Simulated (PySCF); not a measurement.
Species: C₃H₄N (doublet state).
Cartesian coordinates in Å at the GFN2-xTB level; atoms count from 1:
```xyz
8
C3H4N angstrom
C     -1.0039    0.4504    0.0779
C      0.0477   -0.5160   -0.2995
C      1.2986   -0.0018    0.2300
N      2.2490    0.4536    0.6734
H     -1.1603    1.3303   -0.5150
H     -1.4494    0.4038    1.0524
H     -0.1239   -1.5026    0.1414
H      0.1511   -0.6082   -1.3851
```

The hyperfine couplings belong to this conformer and change with its torsions.

As a line formula: `[CH2]CC#N` [radical].

Level of theory: UKS B3LYP, pcH-1 on C H N, non-relativistic, mean-field spin-orbit, GIAO (PySCF). Geometry: GFN2-xTB, one conformer, isolated molecule. A GFN2-xTB geometry isn't a minimum of the functional, and hyperfine couplings can be far from their values at a DFT geometry. Stability of the SCF solution: not tested.

Principal values of hyperfine tensors in MHz (contact and dipolar terms together), for some of the nuclei:

| atom | isotope | A1 | A2 | A3 | alike by the symmetry of this geometry |
| --- | --- | --- | --- | --- | --- |
| C3 | 13C | 100.94 | 103.19 | 115.98 | none |
| C1 | 13C | 20.29 | 21.10 | 269.84 | none |
| H6 | 1H | -102.67 | -63.94 | -22.13 | H5 |
| C2 | 13C | -29.15 | -26.08 | -24.48 | none |
| N4 | 14N | -1.21 | -0.39 | 5.19 | none |

Task: Split each tensor into its isotropic and traceless parts, and turn a_iso into mT with g = 2.0026.

Result: a_iso = (A1 + A2 + A3)/3, Ti = Ai − a_iso; 1 mT corresponds to 28.029 MHz.

```
atom  a_iso (MHz)  a_iso (mT)      T1      T2      T3
  C3       106.70       3.807   -5.76   -3.51    9.28
  C1       103.74       3.701  -83.45  -82.65  166.10
  H6       -62.91      -2.245  -39.76   -1.03   40.78
  C2       -26.57      -0.948   -2.58    0.49    2.09
  N4         1.20       0.043   -2.41   -1.59    3.99
```

Task: What spin density at the nucleus of C1 lies behind its contact coupling (g_N = 1.40482)?

Result: a_FC = (2μ0/3) gₑ μB g_N μN ρ(0)/(2S·h) = 800.24 MHz × g_N × ρ(0)/(2S), with ρ in bohr⁻³. With a_FC = 103.74 MHz and 2S = 1, ρ(0) = 0.09228 bohr⁻³.

Task: H8 (1H, g_N = 5.58569) isn't in the table. Its spin density at the nucleus is 0.007787 bohr⁻³. What is its contact coupling?

Result: By the same relation, a_FC = 34.8 MHz. Its full tensor has the principal values 29.72, 30.15, 44.56 MHz.

Task: Name the largest traceless tensor T of the table and describe it.

Result: C1: -83.5, -82.6, 166.1 MHz, axial, in the ratio −1:−1:+2, the form that spin in one p orbital centred on that nucleus gives.

Task: What first-order splitting does C1 cause when the field lies along A1, A2 or A3 of its tensor (g taken as isotropic, no quadrupole term)?

Result: 2 lines (I = 1/2), spaced by |A_i|/(g × 13.996): 0.72, 0.75, 9.63 mT along the axes of A1, A2 and A3.

Run time: the PySCF run behind this (8 atoms in its input) took 7.9 s on one thread of Arm Neoverse V2, with a peak memory of 0.48 GiB. The host was shared, so the time is rough.
